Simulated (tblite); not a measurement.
Species: C4H7OS (doublet state).
Atom-mapped SMILES: `[CH3:1][C:2](=[O:3])[C@H:4]([CH3:5])[S:6]` (hydrogens: H7, H8, H9 on C1; H10 on C4; H11, H12, H13 on C5)

A start from a force field or distance geometry was refined with GFN2-xTB geometry optimisation, gas phase (tblite). Values at the start:

```tsv
coordinate	start
C1–C2	1.484 Å
C1–H7	1.121 Å
C2=O3	1.253 Å
C2–C4	1.495 Å
C4–C5	1.532 Å
C4–S6	1.776 Å
C4–H10	1.118 Å
C5–H11	1.102 Å
C1–C2–O3	121.2°
C1–C2–C4	123.1°
C2–C4–C5	103.4°
C2–C4–S6	108.7°
O3–C2–C4	115.7°
C5–C4–S6	111.9°
C1–C2–C4–C5	61°
```

Question: How do these coordinates change at the GFN2-xTB level?

Answer: 
| coordinate | GFN2-xTB (Å or °) | change |
| --- | --- | --- |
| C2=O3 | 1.201 | -0.052 |
| C2–C4 | 1.530 | +0.035 |
| C1–H7 | 1.089 | -0.032 |
| C4–S6 | 1.804 | +0.028 |
| C4–H10 | 1.094 | -0.024 |
| C1–C2 | 1.501 | +0.017 |
| C5–H11 | 1.087 | -0.015 |
| C4–C5 | 1.522 | -0.010 |
| C2–C4–C5 | 114.2 | +10.8 |
| C1–C2–C4 | 115.4 | -7.7 |
| O3–C2–C4 | 120.7 | +5.0 |
| C2–C4–S6 | 105.0 | -3.7 |
| C1–C2–O3 | 123.8 | +2.6 |
| C5–C4–S6 | 111.8 | -0.1 |
| C1–C2–C4–C5 | 48 | -13 |

The energy falls by 0.333 eV over 80 L-BFGS steps, the largest force on an atom goes from 4.30 to 0.007 eV/Å, and the atoms move by 0.191 Å rms after alignment. The bond that changes most is C2=O3 (ends: carbon bonded to 2 C and O; oxygen bonded to C), which shortens by 0.052 Å. Bonds longer at the end by more than 0.005 Å: 3 of 12; shorter: 9. Among the dihedrals that turn most is O3–C2–C4–S6, from 122° to 104°. Rotational constants go from 3907, 2138, 1968 to 3704, 2224, 1931 MHz.

Its GFN2-xTB frequencies are all real (lowest 59 cm⁻¹).

One conformer stands for the species.

All values are computed, not measured.

Wall times with 13 atoms in the input: GFN2-xTB harmonic vibrations run, 0.29 s; GFN2-xTB geometry optimisation, 0.35 s. They ran on one thread of Arm Neoverse V2. Each time covers all that its run computed. The hosts were shared with other jobs, which can slow a run.
